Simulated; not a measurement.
## Relaxing Cs3K

All numbers below come from DFT PBE, scalar-relativistic, plane waves, PAW. Cutoff 420 eV, Γ-centred k mesh, Gaussian smearing, no spin polarisation in the final step.

Cs3K was placed on the AlF3 structure type (R-3c, No. 167), with K in place of Al, Cs in place of F, at a guessed volume.

```
CELL_PARAMETERS angstrom
4.62918 2.67266 7.79037
-4.62918 2.67266 7.79037
0.00000 -5.34532 7.79037
ATOMIC_POSITIONS crystal
K 0.50000 0.50000 0.50000
K 0.00000 0.00000 0.00000
Cs 0.17750 0.32250 0.75000
Cs 0.75000 0.17750 0.32250
Cs 0.32250 0.75000 0.17750
Cs 0.82250 0.67750 0.25000
Cs 0.25000 0.82250 0.67750
Cs 0.67750 0.25000 0.82250
```

Cell and atoms relax at zero pressure; the relaxation can't lower the symmetry of the start. After a coarse first stage the cell is made exact in the group found at 0.06 Å.

Energies over the elements count from the elements' standard structures at the same level, with no empirical corrections.

(1) Which crystal results?

(2) What are its volume, energy, density and gap?

Results:

(1) It keeps R-3c (No. 167), but not the shape of the type it started on. Conventional cell: a = 13.258 Å, c = 16.509 Å. Around K lie 12 Cs at 5.24–5.30 Å; Cs has 2 Cs at 4.71 Å, 4 K at 5.24–5.30 Å and 8 Cs at 5.75–5.82 Å.

Space group R-3c:H (No. 167). a = 13.258 Å, b = 13.258 Å, c = 16.509 Å, α = 90.00°, β = 90.00°, γ = 120.00°
| atom | site | symmetry | x | y | z |
| --- | --- | --- | --- | --- | --- |
| K | 6b | -3. | 0.3333 | 0.6667 | 0.1667 |
| Cs | 18e | .2 | 0.9169 | 0.3333 | 0.0833 |

(2) The volume per atom is 104.71 Å³ and the density is 1.74 g/cm³. The energy over the elements is 0.01 eV/atom and the gap on the 6×6×6 mesh is 0 eV (a metal).

The final run used a 6×6×6 mesh on its 8-atom cell and 0.10 eV smearing. For metals, differences of a few meV/atom aren't resolved. A structure relaxed within its symmetry needn't be a true minimum. The steps took about 26 core-minutes in all.